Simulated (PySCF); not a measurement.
**[CF3]− (SMILES F[C-](F)F): levels of theory compared**

Aim: a comparison of 6 runs (HF/STO-3G, HF/3-21G, B3LYP/6-31G*, M06-L/cc-pVTZ, wB97M-V/cc-pVTZ, wB97X/cc-pVTZ) of [CF3]−. 

Program for the calculation: PySCF 2.14.0.

2 further runs of the same task are left out: 2 set aside as unsound or not needed.

**1. Starting point**

[CF3]−: 4 atoms, total charge -1, spin state singlet. SMILES: `F[C-](F)F`. The coordinates come from a PBE0-D4/def2-TZVPD relaxation.

Bond lengths: F1–C2 1.420 Å, C2–F3 1.420 Å, C2–F4 1.420 Å. Angles: F1–C2–F3 100.0°, F1–C2–F4 100.0°, F3–C2–F4 100.0°.

**2. The energy at HF/STO-3G (run 1)**

File input.py:

```python
# F[C-](F)F
from pyscf import gto, scf

system = gto.M(
    atom='''
F     -2.309434     0.073321     0.627200
C     -0.126045    -0.189917    -0.909903
F      1.266494    -1.954733     0.555013
F      1.169174     2.071329    -0.272499
''',
    unit='bohr',
    verbose=4,
    max_memory=1860,
    basis='sto-3g',
    charge=-1,
)

hf = scf.RHF(system)
hf.conv_tol = 1e-10
hf.kernel()
if not hf.converged:
    hf = hf.newton().run(hf.mo_coeff, hf.mo_occ)

etot = hf.e_tot
print('Final energy', etot)
```

Command:

```bash
$ OMP_NUM_THREADS=1 python input.py
```

Log:

```text
PySCF version 2.14.0

[INPUT] num. atoms = 4
[INPUT] num. electrons = 34
[INPUT] charge = -1
[INPUT] spin (= nelec alpha-beta = 2S) = 0
[INPUT] symmetry False subgroup None
[INPUT] Mole.unit = bohr
[INPUT] Symbol           X                Y                Z      unit          X                Y                Z       unit  Magmom
[INPUT]  1 F     -1.222099842924   0.038799802282   0.331899946689 AA   -2.309434000000   0.073321000000   0.627200000000 Bohr   0.0
[INPUT]  2 C     -0.066700141550  -0.100499748366  -0.481499931748 AA   -0.126045000000  -0.189917000000  -0.909903000000 Bohr   0.0
[INPUT]  3 F      0.670199762567  -1.034400157033   0.293700231364 AA    1.266494000000  -1.954733000000   0.555013000000 Bohr   0.0
[INPUT]  4 F      0.618700236400   1.096100103118  -0.144200260798 AA    1.169174000000   2.071329000000  -0.272499000000 Bohr   0.0

nuclear repulsion = 119.483226529159
number of shells = 12
number of NR pGTOs = 60
number of NR cGTOs = 20
basis = sto-3g
ecp = {}

******** <class 'pyscf.scf.hf.RHF'> ********
method = RHF
initial guess = minao
damping factor = 0
level_shift factor = 0
DIIS = <class 'pyscf.scf.diis.CDIIS'>
diis_start_cycle = 1
diis_space = 8
diis_damp = 0
SCF conv_tol = 1e-10
SCF conv_tol_grad = None
SCF max_cycles = 50
direct_scf = True
direct_scf_tol = 1e-13
Set gradient conv threshold to 1e-05
Initial guess from minao.
init E= -331.315732566798
  HOMO = -0.195686405648205  LUMO = 0.350048207237653  gap/eV = 14.85020
cycle= 1 E= -331.194660163969  delta_E= 0.121  |g|= 0.514  |ddm|= 2.51
  HOMO = 0.0577903704136982  LUMO = 0.840894901763902  gap/eV = 21.30936
cycle= 2 E= -331.307623427788  delta_E= -0.113  |g|= 0.128  |ddm|= 0.914
  HOMO = 0.101089563145534  LUMO = 0.926551680594917  gap/eV = 22.46197
cycle= 3 E= -331.314878517535  delta_E= -0.00726  |g|= 0.0408  |ddm|= 0.197
  HOMO = 0.0983054853012811  LUMO = 0.935477552026014  gap/eV = 22.78061
cycle= 4 E= -331.316344789058  delta_E= -0.00147  |g|= 0.00249  |ddm|= 0.163
  HOMO = 0.0995021848368262  LUMO = 0.935037112954215  gap/eV = 22.73606
cycle= 5 E= -331.316349291659  delta_E= -4.5e-06  |g|= 0.000583  |ddm|= 0.00739
  HOMO = 0.0991999002860443  LUMO = 0.935130591239707  gap/eV = 22.74683
cycle= 6 E= -331.316349566411  delta_E= -2.75e-07  |g|= 0.000103  |ddm|= 0.00186
  HOMO = 0.0992689544302507  LUMO = 0.935098763494721  gap/eV = 22.74409
cycle= 7 E= -331.316349574357  delta_E= -7.95e-09  |g|= 1.76e-05  |ddm|= 0.000309
  HOMO = 0.0992621943940979  LUMO = 0.935104342688467  gap/eV = 22.74442
cycle= 8 E= -331.316349574559  delta_E= -2.02e-10  |g|= 3.24e-06  |ddm|= 4.07e-05
  HOMO = 0.0992621528623375  LUMO = 0.935104804483926  gap/eV = 22.74444
cycle= 9 E= -331.316349574567  delta_E= -7.62e-12  |g|= 1.62e-07  |ddm|= 8.73e-06
  HOMO = 0.0992621317532095  LUMO = 0.93510483252324  gap/eV = 22.74444
Extra cycle  E= -331.316349574566  delta_E= 5.12e-13  |g|= 4.74e-08  |ddm|= 2.67e-07
converged SCF energy = -331.316349574566
Final energy -331.3163495745661
```

Run time: 0.83 s. Hardware: 1 thread of Intel Xeon at 2.70GHz, shared host; peak memory 0.1 GiB.

**3. A single-point energy at HF/3-21G (run 2)**

File input.py:

```python
from pyscf import gto, scf

mol = gto.Mole()
mol.atom = [
    ('F', (-1.222100, 0.038800, 0.331900)),
    ('C', (-0.066700, -0.100500, -0.481500)),
    ('F', (0.670200, -1.034400, 0.293700)),
    ('F', (0.618700, 1.096100, -0.144200)),
]
mol.max_memory = 1860
mol.verbose = 3
mol.basis = '3-21g'
mol.charge = -1
mol.build()

calc0 = scf.RHF(mol)
calc0.conv_tol = 1e-10
calc0.kernel()
if not calc0.converged:
    calc0 = calc0.newton().run(calc0.mo_coeff, calc0.mo_occ)

e_final = calc0.e_tot
print('E(%s) = %.9f' % ('HF', e_final))
```

Command:

```bash
$ OMP_NUM_THREADS=1 python input.py
```

Log:

```text
converged SCF energy = -334.315294633888
E(HF) = -334.315294634
```

Wall time 0.77 s (1 thread of Intel Xeon at 2.70GHz, shared host); peak memory 0.1 GiB.

**4. A single-point energy at B3LYP/6-31G(d) (spherical functions) (run 3)**

File job.py:

```python
from pyscf import gto, dft

system = gto.M(
    atom=[
    ('F', (-1.222100, 0.038800, 0.331900)),
    ('C', (-0.066700, -0.100500, -0.481500)),
    ('F', (0.670200, -1.034400, 0.293700)),
    ('F', (0.618700, 1.096100, -0.144200)),
],
    charge=-1,
    verbose=3,
    spin=0,
    max_memory=1860,
    basis='6-31g*',
)

mf = dft.RKS(system, xc='b3lyp')
mf.grids.level = 5
mf.conv_tol = 1e-10
mf.kernel()
if not mf.converged:
    mf = mf.newton().run(mf.mo_coeff, mf.mo_occ)

etot = mf.e_tot
print('E = %.10f Eh' % etot)
```

Command:

```bash
$ OMP_NUM_THREADS=1 python job.py
```

Log:

```text
converged SCF energy = -337.566271538154
E = -337.5662715382 Eh
```

Run time: 8.7 s. Hardware: 1 thread of Intel Xeon at 2.70GHz, shared host; peak memory 0.3 GiB.

Runs 4 to 5 aren't shown in full; the table further down has their settings and results.

**5. The energy at wB97X/cc-pVTZ (run 6)**

File run.py:

```python
# F[C-](F)F
from pyscf import gto, dft

mol = gto.Mole()
mol.atom = [
    ('F', (-1.222100, 0.038800, 0.331900)),
    ('C', (-0.066700, -0.100500, -0.481500)),
    ('F', (0.670200, -1.034400, 0.293700)),
    ('F', (0.618700, 1.096100, -0.144200)),
]
mol.charge = -1
mol.max_memory = 1860
mol.verbose = 3
mol.basis = 'cc-pvtz'
mol.build()

mf = dft.RKS(mol, xc='wb97x')
mf.grids.level = 5
mf.conv_tol = 1e-10
mf.kernel()
if not mf.converged:
    mf = mf.newton().run(mf.mo_coeff, mf.mo_occ)

e_tot = mf.e_tot
print(f'total energy: {e_tot:.8f} hartree')
```

Command:

```bash
$ OMP_NUM_THREADS=1 python run.py
```

Log:

```text
converged SCF energy = -337.665360490525
total energy: -337.66536049 hartree
```

Wall time 34 s (1 thread of Intel Xeon at 2.70GHz, shared host); peak memory 0.65 GiB.

**6. All runs side by side**

| run | level | integration grid | nlc grid | energy (Eh) | HOMO energy (eV) | LUMO energy (eV) | HOMO–LUMO gap (eV) | wall time |
| --- | --- | --- | --- | --- | --- | --- | --- | --- |
| 1 | HF/STO-3G | – | – | -331.316350 | 2.70 | 25.45 | 22.74 | 0.83 s |
| 2 | HF/3-21G | – | – | -334.315295 | -2.55 | 17.28 | 19.84 | 0.77 s |
| 3 | B3LYP/6-31G* (spherical functions) | 5 | – | -337.566272 | 1.92 | 11.60 | 9.68 | 8.7 s |
| 4 | M06-L/cc-pVTZ | 5 | – | -337.671103 | 1.79 | 9.58 | 7.79 | 32 s |
| 5 | wB97M-V/cc-pVTZ | 5 | 1 | -337.660252 | -1.83 | 12.31 | 14.14 | 79 s |
| 6 | wB97X/cc-pVTZ | 5 | – | -337.665360 | -1.99 | 12.49 | 14.49 | 34 s |

**7. What came out**

| quantity | value |
| --- | --- |
| run 6: total energy | -337.66536 Eh |
| run 6: HOMO energy | -1.99 eV |
| run 6: LUMO energy | 12.49 eV |
| run 6: HOMO–LUMO gap (to an unbound level, set by the basis) | 14.49 eV |

**Reading.** The HOMO–LUMO gap runs from 7.79 eV (M06-L/cc-pVTZ) to 22.74 eV (HF/STO-3G). The two ends differ in method and basis. The empty levels of an anion lie above zero and hang on the basis. Totals of different functionals can't be ranked against each other. In runs 1, 3, 4 the HOMO lies above zero, so the outermost electron may be held by the basis alone. In run 1 the basis is minimal, so the values are rough. All runs together took 2.6 min, the longest 79 s.
